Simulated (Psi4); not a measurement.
# doublet C3H7F+ at 4 levels

Aim: a comparison of 4 runs (UBLYP/cc-pVDZ, UPBE/cc-pVDZ, USVWN5/cc-pVDZ, UTPSS/cc-pVDZ) of doublet C3H7F+. 

The results are computed with Psi4 1.11.

### 1 The structure to begin with

C3H7F+ has 11 atoms, charge +1, and is taken as a doublet. As SMILES of the parent species, `CC(C)F`. Geometry: relaxed at PBE0-D4/def2-TZVP. That shape belongs to the parent species and isn't relaxed for this state.

Bond lengths: C1–C2 1.508 Å, C2–C3 1.508 Å, C2–F4 1.396 Å, C1–H5 1.091 Å, C1–H6 1.092 Å, C1–H7 1.092 Å, C2–H8 1.096 Å, C3–H9 1.092 Å, C3–H10 1.091 Å, C3–H11 1.092 Å. Some angles: C1–C2–C3 113.9°, C1–C2–F4 108.3°, C3–C2–F4 108.3°, C1–C2–H8 110.1°, C3–C2–H8 110.1°, F4–C2–H8 105.9°, C2–C1–H5 110.6°, C2–C1–H6 110.3°, C2–C1–H7 110.4°, C2–C3–H9 110.4°.

### 2 Energy and gradient at UBLYP/cc-pVDZ (run 1)

File job.py:

```python
import psi4

psi4.set_memory(1600000000)
psi4.set_num_threads(1)
psi4.core.set_output_file('run.log', False)

mol = psi4.geometry("""
1 2
C     -0.44314078     1.97495277    -1.32847747
C     -0.90631265    -0.57939003    -0.15363473
C      1.18372444    -1.44790816     1.57735440
F     -1.16048081    -2.34779574    -2.09457244
H     -1.96890565     2.46306903    -2.62671931
H     -0.34128454     3.42815216     0.13417055
H      1.33735918     1.97268510    -2.37349601
H     -2.71478055    -0.58052387     0.85736874
H      2.98293269    -1.49042699     0.56578400
H      0.78858271    -3.33857914     2.29904080
H      1.36589404    -0.16176056     3.18192085
units au
symmetry c1
""")

options = {'reference': 'uks', 'puream': True, 'e_convergence': 1e-09, 'd_convergence': 1e-08, 'scf_type': 'pk', 'dft_radial_points': 99, 'dft_spherical_points': 590, 'maxiter': 200}
psi4.set_options(options)

E, wfn = psi4.gradient('blyp/cc-pVDZ', return_wfn=True)
psi4.oeprop(wfn, 'MAYER_INDICES', 'DIPOLE', 'WIBERG_LOWDIN_INDICES', title='BLYP')
print('gradient / Eh bohr^-1')
print(E.np.round(6))
print(f'energy = {wfn.energy():.10f} Eh')
```

The run is started by

```bash
$ python job.py
```

run.log:

```text
[...]
  Running in c1 symmetry.
[...]
  Nuclear repulsion =  133.058599243021121
[...]
  Multiplicity = 2
[...]
  Nalpha       = 17
  Nbeta        = 16
[...]
    Number of basis functions: 91
[...]
   @UKS iter   1:  -217.31548381167102    4.40980e-01   1.13431e-02 DIIS/ADIIS
[...]
   @UKS iter  15:  -217.88995966244877   -1.08855e-11   9.95856e-09 DIIS
[...]
   @S^2 Observed:                7.514261913E-01
[...]
  @UKS Final Energy:  -217.88995966244877
   => Energetics <=
    Nuclear Repulsion Energy =            133.0585992430211206
    One-Electron Energy =                -552.3352507405043070
    Two-Electron Energy =                 230.3084697322333056
    DFT Exchange-Correlation Energy =     -28.9217778971989183
    Empirical Dispersion Energy =           0.0000000000000000
    VV10 Nonlocal Energy =                  0.0000000000000000
    Total Energy =                       -217.8899596624487742
[...]
  -Total Gradient:
     Atom            X                  Y                   Z
    ------   -----------------  -----------------  -----------------
       1        0.031525051856    -0.014989087621    -0.009535561666
       2       -0.077905080976     0.002739940936     0.046336641161
       3        0.021033099447     0.007224108424    -0.028458060166
       4        0.011810350070     0.000394148245    -0.006085540865
       5        0.005698126419    -0.009261708053     0.012598439644
       6        0.003141503546    -0.005804962781    -0.008525072330
       7       -0.012765428576     0.008764660726     0.012178356502
       8        0.030373033251    -0.001648902031    -0.018843455792
       9       -0.010624468343     0.004195509884     0.016070394667
      10       -0.005384888596     0.014078737076    -0.007183956239
      11        0.003089570361    -0.005697330707    -0.008552871948
[...]
```

Standard output:

```text
gradient / Eh bohr^-1
[[ 0.031525 -0.014989 -0.009536]
 [-0.077905  0.00274   0.046337]
 [ 0.021033  0.007224 -0.028458]
 [ 0.01181   0.000394 -0.006086]
 [ 0.005698 -0.009262  0.012598]
 [ 0.003142 -0.005805 -0.008525]
 [-0.012765  0.008765  0.012178]
 [ 0.030373 -0.001649 -0.018843]
 [-0.010624  0.004196  0.01607 ]
 [-0.005385  0.014079 -0.007184]
 [ 0.00309  -0.005697 -0.008553]]
energy = -217.8899596624 Eh
```

It took 35 s on 1 thread of AMD EPYC 9R45 (Zen 5), shared host; peak memory 0.87 GiB.

### 3 The energy at UPBE/cc-pVDZ (run 2)

File c3h7f.xyz:

```xyz
11
C3H7F
C     -0.234500     1.045100    -0.703000
C     -0.479600    -0.306600    -0.081300
C      0.626400    -0.766200     0.834700
F     -0.614100    -1.242400    -1.108400
H     -1.041900     1.303400    -1.390000
H     -0.180600     1.814100     0.071000
H      0.707700     1.043900    -1.256000
H     -1.436600    -0.307200     0.453700
H      1.578500    -0.788700     0.299400
H      0.417300    -1.766700     1.216600
H      0.722800    -0.085600     1.683800
```

File run.py:

```python
import numpy as np
from ase.calculators.psi4 import Psi4
from ase.io import read

atoms = read('c3h7f.xyz')
calc = Psi4(atoms=atoms, method='pbe', basis='cc-pVDZ', memory='1600MB', num_threads=1, charge=1, multiplicity=2, label='c3h7f', reference='uks')
calc.psi4.set_options({'puream': True, 'e_convergence': 1e-09, 'd_convergence': 1e-08, 'scf_type': 'pk', 'dft_radial_points': 99, 'dft_spherical_points': 590, 'maxiter': 200})
atoms.calc = calc

print(f'energy: {atoms.get_potential_energy():.6f} eV')
```

The run is started by

```bash
$ python run.py
```

c3h7f.dat:

```text
[...]
  Running in c1 symmetry.
[...]
  Nuclear repulsion =  133.058599214639941
[...]
  Multiplicity = 2
[...]
  Nalpha       = 17
  Nbeta        = 16
[...]
    Number of basis functions: 91
[...]
   @UKS iter   1:  -217.16727400693495    4.42449e-01   1.11064e-02 ADIIS/DIIS
[...]
   @UKS iter  16:  -217.71242807354122    5.68434e-14   4.84589e-09 DIIS
[...]
   @S^2 Observed:                7.512691727E-01
[...]
  @UKS Final Energy:  -217.71242807354122
   => Energetics <=
    Nuclear Repulsion Energy =            133.0585992146399406
    One-Electron Energy =                -552.3329691332606899
    Two-Electron Energy =                 230.2895746543455573
    DFT Exchange-Correlation Energy =     -28.7276328092659838
    Empirical Dispersion Energy =           0.0000000000000000
    VV10 Nonlocal Energy =                  0.0000000000000000
    Total Energy =                       -217.7124280735412185
[...]
 Multipole Moments:
 ------------------------------------------------------------------------------------
     Multipole            Electronic (a.u.)      Nuclear  (a.u.)        Total (a.u.)
 ------------------------------------------------------------------------------------
 L = 1.  Multiply by 2.5417464519 to convert [e a0] to [Debye]
 Dipole X            :         -2.2477162            2.3802645            0.1325483
 Dipole Y            :         -3.6480130            4.3660588            0.7180459
 Dipole Z            :         -3.0383317            3.8102795            0.7719478
 Magnitude           :                                                    1.0625734
[...]
```

Standard output:

```text
energy: -5924.256923 eV
```

It took 33 s on 1 thread of AMD EPYC 9R45 (Zen 5), shared host; peak memory 0.9 GiB.

Run 3 isn't shown in full; the table further down has it.

### 4 A single-point energy at UTPSS/cc-pVDZ (run 4)

File input.in:

```
memory 1600 MB

molecule molecule1 {
  1 2
  C
  C 1 1.507872
  C 2 1.507821 1 113.85887
  F 2 1.395975 3 108.25902 1 120.43626
  H 1 1.091138 2 110.58045 4 56.8664
  H 1 1.092402 5 108.41938 2 -121.0406
  H 1 1.092498 5 108.64619 6 -117.70059
  H 2 1.096392 4 105.93567 1 118.06034
  H 3 1.092496 2 110.3566 8 178.72969
  H 3 1.091133 9 108.63987 2 121.39149
  H 3 1.092465 10 108.42862 9 -117.69456
  symmetry c1
  no_reorient
  no_com
}

set basis cc-pVDZ
set reference uks
set puream true
set e_convergence 1e-09
set d_convergence 1e-08
set scf_type pk
set dft_radial_points 99
set dft_spherical_points 590
set maxiter 200

e_tot, wfn = energy("tpss", return_wfn=True)
print_variables()
```

The run is started by

```bash
$ psi4 input.in input.out -n 1
```

input.out:

```text
[...]
  Running in c1 symmetry.
[...]
  Nuclear repulsion =  133.058594560611880
[...]
  Multiplicity = 2
[...]
  Nalpha       = 17
  Nbeta        = 16
[...]
    Number of basis functions: 91
[...]
   @UKS iter   1:  -217.53556102313567    3.28137e-01   1.03968e-02 DIIS/ADIIS
[...]
   @UKS iter  18:  -218.01030689066224   -6.11067e-12   4.17733e-09 DIIS
[...]
   @S^2 Observed:                7.524389849E-01
[...]
  @UKS Final Energy:  -218.01030689066224
   => Energetics <=
    Nuclear Repulsion Energy =            133.0585945606118798
    One-Electron Energy =                -552.3160260298735693
    Two-Electron Energy =                 230.3045946752590680
    DFT Exchange-Correlation Energy =     -29.0574700966596176
    Empirical Dispersion Energy =           0.0000000000000000
    VV10 Nonlocal Energy =                  0.0000000000000000
    Total Energy =                       -218.0103068906622354
[...]
 Multipole Moments:
 ------------------------------------------------------------------------------------
     Multipole            Electronic (a.u.)      Nuclear  (a.u.)        Total (a.u.)
 ------------------------------------------------------------------------------------
 L = 1.  Multiply by 2.5417464519 to convert [e a0] to [Debye]
 Dipole X            :         -2.9117976            3.7708795            0.8590819
 Dipole Y            :          3.6740370           -4.1922722           -0.5182353
 Dipole Z            :          2.3924549           -2.7297766           -0.3373217
 Magnitude           :                                                    1.0584778
[...]
```

Wall time 98 s (1 thread of AMD EPYC 9R45 (Zen 5), shared host); peak memory 1 GiB.

### 5 Overview of the runs

```csv
run,level,task,energy (Eh),HOMO energy (eV),LUMO energy (eV),⟨S²⟩,wall time
1,UBLYP/cc-pVDZ,gradient,-217.889960,-14.51,-14.38,0.751,35 s
2,UPBE/cc-pVDZ,energy,-217.712428,-14.60,-14.47,0.751,33 s
3,USVWN5/cc-pVDZ,energy,-216.203037,-14.62,-14.56,0.751,25 s
4,UTPSS/cc-pVDZ,energy,-218.010307,-14.76,-14.49,0.752,98 s
```

### 6 What came out

```
                                 quantity          value
                      run 4: total energy  -218.01031 Eh
run 4: HOMO energy (highest over α and β)      -14.76 eV
 run 4: LUMO energy (lowest over α and β)      -14.49 eV
                              run 4: ⟨S²⟩          0.752
```

What this shows: Totals of different functionals can't be ranked against each other. All runs together took 3.2 min, the longest 98 s.
